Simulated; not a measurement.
# BH3SSi: search for lower mean-field states in Python

Aim: a search for lower mean-field states, for BH3SSi, run from a script. SMILES: B1[SiH2]S1.

Computed with an electronic-structure code, driven from Python. Level of theory: PBE/def2-SVP.

### 1 The structure

Bond lengths: B1–Si2 2.000 Å, B1–S3 1.871 Å, Si2–S3 1.987 Å, B1–H4 1.163 Å, Si2–H5 1.484 Å, Si2–H6 1.478 Å. Angles: B1–Si2–S3 56.0°, B1–Si2–H5 113.6°, B1–Si2–H6 114.7°, S3–Si2–H5 113.8°, S3–Si2–H6 115.1°, H5–Si2–H6 124.5°, Si2–B1–S3 61.7°, Si2–B1–H4 133.0°, S3–B1–H4 146.5°, B1–S3–Si2 62.4°.

The script holds or builds the structure itself.

### 2 The script

The input, states_bh3ssi.py:

```python
import dft as az
import numpy as np

BASIS_SET = "def2-SVP"
FUNCTIONAL = "pbe"


def main() -> None:
    geometry_ang = [
        ("B", (-0.8121, -0.9086, -0.1365)),
        ("Si", (0.4305, 0.6222, 0.1994)),
        ("S", (0.9501, -1.2887, 0.3625)),
        ("H", (-1.6596, -1.0858, -0.9124)),
        ("H", (0.921, 1.2728, -1.0414)),
        ("H", (0.2122, 1.324, 1.4821)),
    ]
    bh3ssi = az.Crystal.molecule()
    for symbol, xyz in geometry_ang:
        bh3ssi = bh3ssi.atom(symbol, xyz)
    symbols = [site.symbol for site in bh3ssi.cartesian_sites]

    start = np.array([site.position_ang for site in bh3ssi.cartesian_sites])
    for factor in [1.0, 1.5]:
        xyz = (start - start.mean(axis=0)) * factor
        scaled = az.Crystal.molecule()
        for symbol, place in zip(symbols, xyz):
            scaled = scaled.atom(symbol, place.tolist())
        model = (
            scaled.calculation()
            .basis(gaussian=BASIS_SET)
            .functional(FUNCTIONAL)
            .spin("collinear")
        )
        for search in ("off", "standard"):
            try:
                r = model.scf(lower_state_search=search).run(threads=1, backend="cpu").report
            except az.DftError as error:
                print(f"x{factor} search {search}: {type(error).__name__}")
                continue
            state = r["mean_field"]["state"]
            print(f"all distances x{factor}, search {search:8s} E = {r['free_energy_ev']:.5f} eV  <S^2> = {abs(state['spin_squared']):.3f}  other states met: {len(r['mean_field']['others'])}")


if __name__ == "__main__":
    main()
```

### 3 The calls as engine input

The package turns the script's settings into the engine's input (first run):

```yaml
crystal:
  periodic: [false, false, false]
  atoms:
    - { symbol: B, position_ang: [-0.8191166666666667, -0.8979166666666667, -0.12878333333333333] }
    - { symbol: Si, position_ang: [0.4234833333333333, 0.6328833333333332, 0.20711666666666667] }
    - { symbol: S, position_ang: [0.9430833333333333, -1.2780166666666666, 0.37021666666666664] }
    - { symbol: H, position_ang: [-1.6666166666666666, -1.0751166666666667, -0.9046833333333333] }
    - { symbol: H, position_ang: [0.9139833333333334, 1.2834833333333333, -1.0336833333333335] }
    - { symbol: H, position_ang: [0.20518333333333333, 1.3346833333333334, 1.4898166666666666] }
basis:
  gaussian:
    orbitals: def2-SVP
hamiltonian:
  xc: pbe
magnetization:
  spin_polarized: true
scf:
  lower_state_search: "off"
```

### 4 Launch

Launch:

```sh
python states_bh3ssi.py
```

Output:

```text
all distances x1.0, search off      E = -19420.64461 eV  <S^2> = 0.000  other states met: 0
all distances x1.0, search standard E = -19420.64461 eV  <S^2> = 0.000  other states met: 0
all distances x1.5, search off      E = -19410.17016 eV  <S^2> = 0.000  other states met: 0
all distances x1.5, search standard E = -19410.24565 eV  <S^2> = 0.637  other states met: 12
```

Run time: 19 s. Hardware: 1 thread of Arm Neoverse V1, shared host; peak memory 0.2 GiB.

### 5 Inputs of later runs

The engine's inputs for the other runs:

Run 2, against run 1:

```diff
@@ -18 +18 @@
-  lower_state_search: "off"
+  lower_state_search: standard
```

Run 3, against run 1:

```diff
@@ -4,6 +4,6 @@
-    - { symbol: B, position_ang: [-0.8191166666666667, -0.8979166666666667, -0.12878333333333333] }
-    - { symbol: Si, position_ang: [0.4234833333333333, 0.6328833333333332, 0.20711666666666667] }
-    - { symbol: S, position_ang: [0.9430833333333333, -1.2780166666666666, 0.37021666666666664] }
-    - { symbol: H, position_ang: [-1.6666166666666666, -1.0751166666666667, -0.9046833333333333] }
-    - { symbol: H, position_ang: [0.9139833333333334, 1.2834833333333333, -1.0336833333333335] }
-    - { symbol: H, position_ang: [0.20518333333333333, 1.3346833333333334, 1.4898166666666666] }
+    - { symbol: B, position_ang: [-1.228675, -1.346875, -0.19317499999999999] }
+    - { symbol: Si, position_ang: [0.6352249999999999, 0.9493249999999999, 0.31067500000000003] }
+    - { symbol: S, position_ang: [1.414625, -1.9170249999999998, 0.555325] }
+    - { symbol: H, position_ang: [-2.499925, -1.612675, -1.357025] }
+    - { symbol: H, position_ang: [1.370975, 1.925225, -1.5505250000000004] }
+    - { symbol: H, position_ang: [0.307775, 2.002025, 2.234725] }
```

Run 4, against run 1:

```diff
@@ -4,6 +4,6 @@
-    - { symbol: B, position_ang: [-0.8191166666666667, -0.8979166666666667, -0.12878333333333333] }
-    - { symbol: Si, position_ang: [0.4234833333333333, 0.6328833333333332, 0.20711666666666667] }
-    - { symbol: S, position_ang: [0.9430833333333333, -1.2780166666666666, 0.37021666666666664] }
-    - { symbol: H, position_ang: [-1.6666166666666666, -1.0751166666666667, -0.9046833333333333] }
-    - { symbol: H, position_ang: [0.9139833333333334, 1.2834833333333333, -1.0336833333333335] }
-    - { symbol: H, position_ang: [0.20518333333333333, 1.3346833333333334, 1.4898166666666666] }
+    - { symbol: B, position_ang: [-1.228675, -1.346875, -0.19317499999999999] }
+    - { symbol: Si, position_ang: [0.6352249999999999, 0.9493249999999999, 0.31067500000000003] }
+    - { symbol: S, position_ang: [1.414625, -1.9170249999999998, 0.555325] }
+    - { symbol: H, position_ang: [-2.499925, -1.612675, -1.357025] }
+    - { symbol: H, position_ang: [1.370975, 1.925225, -1.5505250000000004] }
+    - { symbol: H, position_ang: [0.307775, 2.002025, 2.234725] }
@@ -18 +18 @@
-  lower_state_search: "off"
+  lower_state_search: standard
```

### 6 The runs side by side

From the records of these 4 runs:

```tsv
run	search	energy from run 1 (eV)	<S²>	SCF cycles	CPU time (s)
1	off	0.0000	0.00	17	1
2	standard	0.0000	0.00	15	1.8
3	off	10.4745	0.00	16	1.6
4	standard	10.3990	0.64	131	14
```

### 7 Outcome

| quantity | value |
| --- | --- |
| lower state found by the search | 0.075 eV lower at distances × 1.5 |
| runs compared | 4 |

**Reading.** Where bonds are stretched, a single start can end above the lowest mean-field state, which breaks spin symmetry. In CPU time, run 4 cost about 13 times as much as run 1. The count of other states can hold repeated and symmetry-equivalent ends of the search; scaling all distances is a test, and for more than two atoms no physical path. The geometry comes from a force field and isn't relaxed at this level.
